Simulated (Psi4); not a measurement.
# C2H3F3 (1,1,2-trifluoroethane) at M06-L/def2-SVP

What is the vertical ionisation energy of C2H3F3 (1,1,2-trifluoroethane) at M06-L/def2-SVP? Input form: a QCSchema input.

Program for the calculation: Psi4 1.11.

## 1. The system as given

C2H3F3: 8 atoms, total charge 0, spin state singlet. As SMILES, `FCC(F)F`. The coordinates come from a PBE0-D4/def2-TZVP relaxation. This is one conformer, not always the lowest.

Bond lengths: F1–C2 1.372 Å, C2–C3 1.509 Å, C3–F4 1.352 Å, C3–F5 1.356 Å, C2–H6 1.093 Å, C2–H7 1.093 Å, C3–H8 1.095 Å. Some angles: F1–C2–C3 109.3°, C2–C3–F4 110.4°, C2–C3–F5 108.3°, F4–C3–F5 107.9°, F1–C2–H6 109.4°, F1–C2–H7 109.2°, C3–C2–H6 109.5°, C3–C2–H7 109.4°, C2–C3–H8 113.0°, F4–C3–H8 108.2°.

## 2. Energy and gradient at M06-L/def2-SVP

The input, job.json:

```json
{
 "schema_name": "qcschema_input",
 "schema_version": 1,
 "molecule": {
  "schema_name": "qcschema_molecule",
  "schema_version": 2,
  "symbols": ["F", "C", "C", "F", "F", "H", "H", "H"],
  "geometry": [-2.15957902, -1.28690349, 2.19794046, -0.35564646, 0.36868557, 1.34510706, 0.32673365, -0.28799426, -1.34416219, 1.55751227, -2.52429616, -1.42957781, 1.91183592, 1.51858391, -2.23403422, 1.32602082, 0.22468844, 2.53695732, -1.11210382, 2.2894032, 1.41219233, -1.32054062, -0.41007057, -2.58986965],
  "molecular_charge": 0,
  "molecular_multiplicity": 1,
  "fix_symmetry": "c1",
  "fix_com": true,
  "fix_orientation": true
 },
 "driver": "gradient",
 "model": {
  "method": "m06-l",
  "basis": "def2-SVP"
 },
 "keywords": {
  "puream": true,
  "e_convergence": 1e-09,
  "d_convergence": 1e-08,
  "scf_type": "pk",
  "dft_radial_points": 99,
  "dft_spherical_points": 590,
  "scf_properties": ["MULLIKEN_CHARGES", "QUADRUPOLE", "WIBERG_LOWDIN_INDICES"]
 }
}
```

The run is started by

```bash
psi4 --qcschema job.json -n 1 --memory 1600MB
```

stdout:

```text
[...]
  Running in c1 symmetry.
[...]
  Nuclear repulsion =  191.359785649963328
[...]
  Multiplicity = 1
[...]
  Nalpha       = 21
  Nbeta        = 21
[...]
    Number of basis functions: 85
[...]
   @RKS iter   1:  -377.09281720347371   -2.72100e-01   5.58846e-03 DIIS/ADIIS
[...]
   @RKS iter  12:  -377.19204785026488   -2.84217e-12   6.62569e-09 DIIS
[...]
    Orbital Energies [Eh]
    ---------------------
    Doubly Occupied:
       1A    -24.522473     2A    -24.518514     3A    -24.504326
       4A    -10.225418     5A    -10.152708     6A     -1.225497
       7A     -1.173915     8A     -1.167161     9A     -0.734110
      10A     -0.616809    11A     -0.528590    12A     -0.523995
      13A     -0.503917    14A     -0.465598    15A     -0.451768
      16A     -0.395230    17A     -0.386252    18A     -0.366428
      19A     -0.355412    20A     -0.322230    21A     -0.300567
[...]
  @RKS Final Energy:  -377.19204785026488
   => Energetics <=
    Nuclear Repulsion Energy =            191.3597856499633281
    One-Electron Energy =                -902.2211348127871133
    Two-Electron Energy =                 377.0229090017238036
    DFT Exchange-Correlation Energy =     -43.3536076891648818
    Empirical Dispersion Energy =           0.0000000000000000
    VV10 Nonlocal Energy =                  0.0000000000000000
    Total Energy =                       -377.1920478502648848
[...]
 Multipole Moments:
 ------------------------------------------------------------------------------------
     Multipole            Electronic (a.u.)      Nuclear  (a.u.)        Total (a.u.)
 ------------------------------------------------------------------------------------
 L = 1.  Multiply by 2.5417464519 to convert [e a0] to [Debye]
 Dipole X            :        -10.7207723           10.5078221           -0.2129502
 Dipole Y            :         18.5628388          -18.0453727            0.5174661
 Dipole Z            :         11.9060066          -11.8260949            0.0799117
 Magnitude           :                                                    0.5652476
 L = 2.  Multiply by 1.3450342976 to convert [e a0^2] to [Debye ang]
 Quadrupole XX       :       -124.1676263          102.8410527          -21.3265735
 Quadrupole XY       :        -13.4049303           12.6995648           -0.7053655
[...]
  Mulliken Charges: (a.u.)
   Center  Symbol    Alpha    Beta     Spin     Total
       1     F     4.65048  4.65048  0.00000 -0.30097
       2     C     2.88733  2.88733  0.00000  0.22534
       3     C     2.77488  2.77488  0.00000  0.45023
       4     F     4.62879  4.62879  0.00000 -0.25757
       5     F     4.63328  4.63328  0.00000 -0.26656
       6     H     0.47130  0.47130  0.00000  0.05741
       7     H     0.47295  0.47295  0.00000  0.05409
       8     H     0.48099  0.48099  0.00000  0.03803
   Total alpha = 21.00000, Total beta = 21.00000, Total charge =  0.00000
[...]
  -Total Gradient:
     Atom            X                  Y                   Z
    ------   -----------------  -----------------  -----------------
       1       -0.001621000408    -0.000688189836     0.001090420776
       2        0.007011512199     0.007997040956     0.003355568836
       3       -0.007393130141    -0.000845946440    -0.003797705517
       4        0.000729560544     0.000340180591    -0.000811078557
       5        0.000383666929    -0.000369373359    -0.000389540747
       6       -0.004647418364    -0.001305262001    -0.001998721587
       7       -0.000024818441    -0.005201621539    -0.000441569612
       8        0.005595569294     0.000077311522     0.002849181241
[...]
```

The result, in JSON:

```text
{
 "driver": "gradient",
 "model": {
  "method": "m06-l",
  "basis": "def2-SVP"
 },
 "success": true,
 "return_result": [-0.001621000408354667, -0.0006881898357446459, 0.0010904207762899298, 0.00701151219864795, 0.007997040955799041, 0.003355568836050483, -0.007393130141367665, -0.0008459464403916747, -0.0037977055165317186, 0.0007295605436008212, 0.0003401805910634992, -0.0008110785574011008, 0.0003836669288290462, -0.000369373358676095, -0.0003895407469733658, -0.004647418363776384, -0.001305262000827423, -0.0019987215866031083, -2.481844105065023e-05, -0.005201621539283774, -0.00044156961192584523, 0.005595569293649821, 7.731152174386517e-05, 0.002849181240756171],
 "properties": {
  "calcinfo_nbasis": 85,
  "calcinfo_nmo": 85,
  "calcinfo_nalpha": 21,
  "calcinfo_nbeta": 21,
  "calcinfo_natom": 8,
  "nuclear_repulsion_energy": 191.35978564996333,
  "return_energy": -377.1920478502649,
  "return_gradient": [-0.001621000408354667, -0.0006881898357446459, 0.0010904207762899298, 0.00701151219864795, 0.007997040955799041, 0.003355568836050483, -0.007393130141367665, -0.0008459464403916747, -0.0037977055165317186, 0.0007295605436008212, 0.0003401805910634992, -0.0008110785574011008, 0.0003836669288290462, -0.000369373358676095, -0.0003895407469733658, -0.004647418363776384, -0.001305262000827423, -0.0019987215866031083, -2.481844105065023e-05, -0.005201621539283774, -0.00044156961192584523, 0.005595569293649821, 7.731152174386517e-05, 0.002849181240756171],
  "scf_one_electron_energy": -902.2211348127871,
  "scf_two_electron_energy": 377.0229090017238,
  "scf_xc_energy": -43.35360768916488,
  "scf_dipole_moment": [-0.21295022059124946, 0.5174661180797209, 0.07991169003701692],
  "scf_total_energy": -377.1920478502649,
  "scf_total_gradient": [-0.001621000408354667, -0.0006881898357446459, 0.0010904207762899298, 0.00701151219864795, 0.007997040955799041, 0.003355568836050483, -0.007393130141367665, -0.0008459464403916747, -0.0037977055165317186, 0.0007295605436008212, 0.0003401805910634992, -0.0008110785574011008, 0.0003836669288290462, -0.000369373358676095, -0.0003895407469733658, -0.004647418363776384, -0.001305262000827423, -0.0019987215866031083, -2.481844105065023e-05, -0.005201621539283774, -0.00044156961192584523, 0.005595569293649821, 7.731152174386517e-05, 0.002849181240756171],
  "scf_iterations": 12
 }
}
```

Wall time 38 s (1 thread of Intel Xeon Platinum 8488C (Sapphire Rapids), shared host); peak memory 0.91 GiB.

## 3. The doublet cation: the energy at UM06-L/def2-SVP

The input, job.json:

```json
{
 "schema_name": "qcschema_input",
 "schema_version": 1,
 "molecule": {
  "schema_name": "qcschema_molecule",
  "schema_version": 2,
  "symbols": ["F", "C", "C", "F", "F", "H", "H", "H"],
  "geometry": [-2.15957902, -1.28690349, 2.19794046, -0.35564646, 0.36868557, 1.34510706, 0.32673365, -0.28799426, -1.34416219, 1.55751227, -2.52429616, -1.42957781, 1.91183592, 1.51858391, -2.23403422, 1.32602082, 0.22468844, 2.53695732, -1.11210382, 2.2894032, 1.41219233, -1.32054062, -0.41007057, -2.58986965],
  "molecular_charge": 1,
  "molecular_multiplicity": 2,
  "fix_symmetry": "c1"
 },
 "driver": "energy",
 "model": {
  "method": "m06-l",
  "basis": "def2-SVP"
 },
 "keywords": {
  "reference": "uks",
  "puream": true,
  "e_convergence": 1e-09,
  "d_convergence": 1e-08,
  "scf_type": "pk",
  "dft_radial_points": 99,
  "dft_spherical_points": 590,
  "maxiter": 200,
  "scf_properties": ["MAYER_INDICES", "DIPOLE", "QUADRUPOLE"]
 }
}
```

The run is started by

```bash
psi4 --qcschema job.json -n 1 --memory 1600MB
```

stdout:

```text
[...]
  Running in c1 symmetry.
[...]
  Nuclear repulsion =  191.359785649963328
[...]
  Multiplicity = 2
[...]
  Nalpha       = 21
  Nbeta        = 20
[...]
    Number of basis functions: 85
[...]
   @UKS iter   1:  -376.70807933101935    1.12638e-01   3.52587e-03 ADIIS/DIIS
[...]
   @UKS iter  16:  -376.75558639934195   -2.78533e-12   5.66903e-09 DIIS
[...]
   @S^2 Observed:                7.518814203E-01
[...]
    Orbital Energies [Eh]
    ---------------------
    Alpha Occupied:
       1A    -24.831291     2A    -24.830980     3A    -24.822164
       4A    -10.538762     5A    -10.448669     6A     -1.525032
       7A     -1.476570     8A     -1.466740     9A     -1.040316
      10A     -0.905192    11A     -0.822772    12A     -0.813681
      13A     -0.801912    14A     -0.753043    15A     -0.735369
      16A     -0.691176    17A     -0.688867    18A     -0.656102
      19A     -0.654538    20A     -0.609771    21A     -0.604406
    Alpha Virtual:
      22A     -0.234088    23A     -0.185570    24A     -0.149837
      25A     -0.132679    26A     -0.104480    27A     -0.090967
[...]
  @UKS Final Energy:  -376.75558639934195
   => Energetics <=
    Nuclear Repulsion Energy =            191.3597856499633281
    One-Electron Energy =                -889.9713726394942341
    Two-Electron Energy =                 364.7221928084677529
    DFT Exchange-Correlation Energy =     -42.8661922182788047
    Empirical Dispersion Energy =           0.0000000000000000
    VV10 Nonlocal Energy =                  0.0000000000000000
    Total Energy =                       -376.7555863993419507
[...]
 Multipole Moments:
 ------------------------------------------------------------------------------------
     Multipole            Electronic (a.u.)      Nuclear  (a.u.)        Total (a.u.)
 ------------------------------------------------------------------------------------
 L = 1.  Multiply by 2.5417464519 to convert [e a0] to [Debye]
 Dipole X            :          0.7324267           -1.2002167           -0.4677900
 Dipole Y            :         -1.4333233            2.1837562            0.7504329
 Dipole Z            :         -1.1826054            1.4030447            0.2204393
 Magnitude           :                                                    0.9113564
 L = 2.  Multiply by 1.3450342976 to convert [e a0^2] to [Debye ang]
 Quadrupole XX       :       -117.3688661          100.2464384          -17.1224277
 Quadrupole XY       :        -17.8408403           17.1518644           -0.6889759
[...]
```

The result, in JSON:

```text
{
 "driver": "energy",
 "model": {
  "method": "m06-l",
  "basis": "def2-SVP"
 },
 "success": true,
 "return_result": -376.75558639934195,
 "properties": {
  "calcinfo_nbasis": 85,
  "calcinfo_nmo": 85,
  "calcinfo_nalpha": 21,
  "calcinfo_nbeta": 20,
  "calcinfo_natom": 8,
  "nuclear_repulsion_energy": 191.35978564996333,
  "return_energy": -376.75558639934195,
  "scf_one_electron_energy": -889.9713726394942,
  "scf_two_electron_energy": 364.72219280846775,
  "scf_xc_energy": -42.866192218278805,
  "scf_dipole_moment": [-0.4677900244452824, 0.7504329297231191, 0.2204392908684225],
  "scf_total_energy": -376.75558639934195,
  "scf_iterations": 16
 }
}
```

It took 55 s on 1 thread of Intel Xeon Platinum 8488C (Sapphire Rapids), shared host; peak memory 0.91 GiB.

## 4. Results

At M06-L/def2-SVP:

```
                                          quantity          value
                      singlet C2H3F3: total energy  -377.19205 Eh
                     singlet C2H3F3: dipole moment         1.44 D
                       singlet C2H3F3: HOMO energy       -8.18 eV
                       singlet C2H3F3: LUMO energy        1.34 eV
                     singlet C2H3F3: HOMO–LUMO gap        9.52 eV
          singlet C2H3F3: largest force on an atom     0.573 eV/Å
                      doublet cation: total energy  -376.75559 Eh
doublet cation: HOMO energy (highest over α and β)      -16.18 eV
 doublet cation: LUMO energy (lowest over α and β)      -15.55 eV
                              doublet cation: ⟨S²⟩          0.752
vertical ionisation energy (to the doublet cation)      11.877 eV
```

What this shows: Removing an electron at fixed nuclei costs 11.88 eV (1146 kJ/mol). The largest force (singlet C2H3F3) is 0.57 eV/Å: the shape isn't a stationary point for this species at this level. The negative HOMO energy of the first species, 8.18 eV, lies 3.70 eV below that difference. Mulliken charges (singlet C2H3F3) run from -0.30 on F1 to +0.45 on C3.
